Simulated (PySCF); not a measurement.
CHO, charge -1, singlet, at the geometry of the source list (in this run its highest filled SCF level lies above zero, so its values depend strongly on the basis, on diffuse functions most of all). Base run: M062X/cc-pVDZ (PySCF).

PySCF was given this input:
```python
from pyscf import gto, scf, dft, solvent

mol = gto.Mole()
mol.atom = '''
    O     0.000000    0.311463    1.009260
    C     0.000000    0.311463   -0.210855
    H     0.000000   -0.622927   -0.798405
'''
mol.basis = 'cc-pvdz'
mol.charge = -1
mol.spin = 0
mol.verbose = 3
mol.build()

mf = dft.RKS(mol)
mf.xc = 'm062x'
mf.kernel()
```

Each row names what was changed in the base input (with any setting that the change needs).

```tsv
change	ΔE vs base (kJ/mol)	HOMO-LUMO gap (eV)
base	0.00	6.40
model = IEF-PCM; solvent = n-hexane	-142.8	6.44
model = IEF-PCM; solvent = n-hexane; r_probe = 0.5	-119.1	6.41
model = IEF-PCM; solvent = n-hexane; lebedev_order = 11	___	6.44
model = IEF-PCM; solvent = n-hexane; vdw_scale = 1.1	___	6.46
model = IEF-PCM; solvent = dimethylsulfoxide	-301.0	6.52
model = IEF-PCM; solvent = tetrahydrofuran	-265.5	6.50
model = IEF-PCM; solvent = n-hexane; lebedev_order = 41	-142.9	6.44
model = IEF-PCM; solvent = n-hexane; vdw_scale = 1.4	-127.0	6.42
model = IEF-PCM; solvent = water	-303.7	6.52
model = IEF-PCM; solvent = n-hexane; vdw_scale = 1.0	___	___
model = C-PCM; solvent = n-hexane	-143.6	6.46
```

Problem. Complete the blanks.

Solution. 
- model = IEF-PCM; solvent = n-hexane; lebedev_order = 11, ΔE vs base (kJ/mol): -141.5
- model = IEF-PCM; solvent = n-hexane; vdw_scale = 1.1, ΔE vs base (kJ/mol): -150.8
- model = IEF-PCM; solvent = n-hexane; vdw_scale = 1.0, ΔE vs base (kJ/mol): -157.2
- model = IEF-PCM; solvent = n-hexane; vdw_scale = 1.0, HOMO-LUMO gap (eV): 6.48

The base is the gas phase, so ΔE is the electrostatic part of solvation at a fixed geometry, without cavity and dispersion terms.

The gas-phase anion may not be bound at this level, which the solvent then changes.
